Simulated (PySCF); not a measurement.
# doublet [C2H2Cl2]+: levels of theory compared

We compute a comparison of 4 runs (UB2PLYP/6-311+G**, UCAM-B3LYP/6-311+G**, UM06-2X/6-311+G**, UM06-L/6-311+G**) of doublet [C2H2Cl2]+. Input form: a Python script.

Program for the calculation: PySCF 2.14.0.

## (1) The molecule

[C2H2Cl2]+: 6 atoms, total charge +1, spin state doublet. As SMILES of the parent species, `Cl/C=C\Cl`. The shape is that of a PBE0-D4/def2-TZVP optimisation. That shape belongs to the parent species and isn't relaxed for this state.

Bond lengths: Cl1–C2 1.705 Å, C2–C3 1.324 Å, C3–Cl4 1.705 Å, C2–H5 1.082 Å, C3–H6 1.082 Å. Angles: Cl1–C2–C3 124.9°, C2–C3–Cl4 124.9°, Cl1–C2–H5 114.8°, C3–C2–H5 120.4°, C2–C3–H6 120.4°, Cl4–C3–H6 114.8°.

## (2) A single-point energy at UB2PLYP/6-311+G(d,p) (run 1)

Contents of calc.py:

```python
from pyscf import gto, dft, mp

mol = gto.M(
    atom='''
Cl       0.715370      -1.874620      -0.448160
C        0.641760      -0.223420      -0.028920
C       -0.475600       0.475660       0.100770
Cl      -2.046720      -0.146510      -0.127570
H        1.602850       0.246110       0.133560
H       -0.437660       1.522780       0.370320
''',
    spin=1,
    basis='6-311+g**',
    max_memory=1860,
    verbose=3,
    charge=1,
)

mf = dft.UKS(mol)
mf.xc = '0.53*HF + 0.47*B88, 0.73*LYP'
mf.conv_tol = 1e-10
mf.grids.level = 5
mf.kernel()
if not mf.converged:
    mf = mf.newton().run(mf.mo_coeff, mf.mo_occ)

pt = mp.MP2(mf, frozen=12).run()
e_final = mf.e_tot + 0.27 * pt.e_corr
print('PT2 part  %.8f' % (0.27 * pt.e_corr))
print('E = %.10f Eh' % e_final)
```

The run is started by

```
$ OMP_NUM_THREADS=1 python calc.py
```

The log of the run:

```text
WARN: HOMO -0.256947955067223 >= LUMO -0.256947955067234

converged SCF energy = -996.919578640335  <S^2> = 0.75584389  2S+1 = 2.0058354
E(UMP2) = -997.588748330457  E_corr = -0.669169690121511
E(SCS-UMP2) = -997.568418413838  E_corr = -0.648839773503302
PT2 part  -0.18067582
E = -997.1002544567 Eh
```

It took 46 s on 1 thread of Arm Neoverse V2, shared host; peak memory 0.66 GiB.

## (3) The energy at UCAM-B3LYP/6-311+G(d,p) (run 2)

Contents of input.py:

```python
from pyscf import gto, dft

molecule = gto.M(
    atom=[
    ('Cl', (0.715370, -1.874620, -0.448160)),
    ('C', (0.641760, -0.223420, -0.028920)),
    ('C', (-0.475600, 0.475660, 0.100770)),
    ('Cl', (-2.046720, -0.146510, -0.127570)),
    ('H', (1.602850, 0.246110, 0.133560)),
    ('H', (-0.437660, 1.522780, 0.370320)),
],
    charge=1,
    spin=1,
    basis='6-311+g**',
    verbose=3,
    max_memory=1860,
)

mf = dft.UKS(molecule, xc='cam-b3lyp')
mf.conv_tol = 1e-10
mf.grids.level = 5
mf.kernel()
if not mf.converged:
    mf = mf.newton().run(mf.mo_coeff, mf.mo_occ)

e_tot = mf.e_tot
print('E(%s) = %.9f' % ('CAM-B3LYP', e_tot))
```

The run is started by

```
$ OMP_NUM_THREADS=1 python input.py
```

The log of the run:

```text
WARN: HOMO -0.268283925574146 >= LUMO -0.268283925574155

converged SCF energy = -997.451179586648  <S^2> = 0.75468372  2S+1 = 2.0046782
E(CAM-B3LYP) = -997.451179587
```

It took 55 s on 1 thread of Arm Neoverse V2, shared host; peak memory 0.66 GiB.

Run 3 isn't shown in full; the table further down has it.

## (4) A single-point energy at UM06-L/6-311+G(d,p) (run 4)

Contents of run.py:

```python
from pyscf import gto, dft

mol = gto.Mole()
mol.atom = '''
Cl     1.351853    -3.542518    -0.846900
C      1.212751    -0.422203    -0.054651
C     -0.898754     0.898867     0.190428
Cl    -3.867740    -0.276864    -0.241072
H      3.028948     0.465080     0.252392
H     -0.827058     2.877637     0.699803
'''
mol.charge = 1
mol.spin = 1
mol.unit = 'bohr'
mol.verbose = 3
mol.max_memory = 1860
mol.basis = '6-311+g**'
mol.build()

myscf = dft.UKS(mol)
myscf.xc = 'm06-l'
myscf.grids.level = 5
myscf.conv_tol = 1e-10
myscf.kernel()
if not myscf.converged:
    myscf = myscf.newton().run(myscf.mo_coeff, myscf.mo_occ)

energy = myscf.e_tot
print('Final energy', energy)
```

The run is started by

```
$ OMP_NUM_THREADS=1 python run.py
```

The log of the run:

```text
WARN: HOMO -0.280103620686308 >= LUMO -0.280103620686328

converged SCF energy = -997.451828262229  <S^2> = 0.75199194  2S+1 = 2.0019909
Final energy -997.4518282622295
```

It took 92 s on 1 thread of Arm Neoverse V2, shared host; peak memory 0.69 GiB.

## (5) The series

```
run                 level  frozen core orbitals  energy (Eh)  HOMO energy (eV)  LUMO energy (eV)   ⟨S²⟩  wall time
  1     UB2PLYP/6-311+G**                    12  -997.100254            -15.73            -10.49  0.756       46 s
  2  UCAM-B3LYP/6-311+G**                     –  -997.451180            -15.94            -10.77  0.755       55 s
  3     UM06-2X/6-311+G**                     –  -997.400238            -15.76            -11.08  0.756       95 s
  4      UM06-L/6-311+G**                     –  -997.451828            -13.52            -12.60  0.752       92 s
```

## (6) Results

| quantity | value |
| --- | --- |
| run 4: total energy | -997.45183 Eh |
| run 4: HOMO energy (highest over α and β) | -13.52 eV |
| run 4: LUMO energy (lowest over α and β) | -12.60 eV |
| run 4: ⟨S²⟩ | 0.752 |

In words: Totals of different functionals can't be ranked against each other. All runs together took 4.8 min, the longest 95 s.
